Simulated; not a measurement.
**BiOI (P4/nmm, No. 129)**

Level of theory: r²SCAN (plane waves, PAW).

Run with plane-wave cutoff 560 eV, 8×8×4 k mesh (along the axes of the cell as run), Fermi–Dirac smearing 0.01 eV, scalar-relativistic PAW data made under PBE.

Cell (measured lattice):

```xyz
6
Lattice="3.9940 0.0000 0.0000 0.0000 3.9940 0.0000 0.0000 0.0000 9.1549" Properties=species:S:1:pos:R:3 pbc="T T T"
Bi     1.9970     0.0000     1.2229
Bi     0.0000     1.9970     7.9320
O      1.9970     1.9970     0.0000
O      0.0000     0.0000     0.0000
I      1.9970     0.0000     6.0959
I      0.0000     1.9970     3.0590
```

For BiOI (P4/nmm, No. 129), the band gap is 1.94 eV and the smallest direct gap on the k points sampled comes out as 2.20 eV. The Γ–Γ gap is 2.53 eV.

Note: cell and atoms aren't relaxed at this level (largest force component 0.09 eV/Å, pressure 0.9 GPa).

Spin–orbit coupling is not included; with these elements it can move the gap by several tenths of an eV or more.

It cost roughly 2.3 core-minutes of CPU time.

The program is a quantum-chemistry and plane-wave code.
